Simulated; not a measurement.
Input for the program: R-wB97X-V/def2-TZVPPD on SiH4 (SMILES [SiH4]) with ghost functions, monomers drawn apart or pushed together. Files ending in .json are basis or fitting sets from the Basis Set Exchange.

Input:
```yaml
crystal:
  periodic: [false, false, false]
  atoms:
    - {symbol: Si, position_ang: [0.19509267, -0.00970973, 0.03556828]}
    - {symbol: H, position_ang: [-0.61411930, -1.17604210, 0.45011041]}
    - {symbol: H, position_ang: [-0.44401611, 1.23783362, 0.51022605]}
    - {symbol: H, position_ang: [0.27286745, 0.02523825, -1.44509722]}
    - {symbol: H, position_ang: [1.56163333, -0.11595340, 0.59032957]}
basis:
  gaussian:
    orbitals: def2-TZVPPD.json
    ghost_atoms:
      - {symbol: Se, position_ang: [-0.15121939, 0.03571419, 4.49448068]}
      - {symbol: H, position_ang: [0.26815486, 1.43769411, 4.35218339]}
      - {symbol: H, position_ang: [-1.54534902, 0.38757989, 4.18794203]}
hamiltonian:
  xc: {name: wB97X-V}
scf: {lower_state_search: off}
```

The log:

```
Functional definition: wB97X-V
[...]
these checks for a lower state are left out or cut short: stability, starts, cluster_reference, orbital_swaps, neighbouring_geometries, increment
integrals: 0.16 GiB planned
1070 factors; their error is unknown
integrals: 0.19 GiB planned
295 factors; integrals over basis functions are off by at most 3.9e-5 eV
mean field: 1.10 GiB planned
mean field evaluation 1: about -7941.1999 eV, gradient 5.9e0 eV
mean field evaluation 2: about -7941.3620 eV, gradient 1.4e0 eV
mean field evaluation 4: about -7941.3787 eV, gradient 2.6e-1 eV
mean field evaluation 8: about -7941.3835 eV, gradient 4.1e-3 eV
mean field -7941.38346686 eV, -291.8404595440 hartree, gradient 2.7e-6 eV, S^2 0.000000; 0 other end points of the search recorded, 0 dependent functions left out
reference -7941.38346502 eV, -291.8404594766 hartree; 9, 9 occupied and 198, 198 virtual orbitals, 1070 factors
Total energy: -7941.38346502 eV, -291.8404594766 hartree
Checks for a lower state left out: stability, starts, cluster_reference, orbital_swaps, neighbouring_geometries, increment
```

Self-consistency was reached.

Cost: very roughly 5 core-seconds.
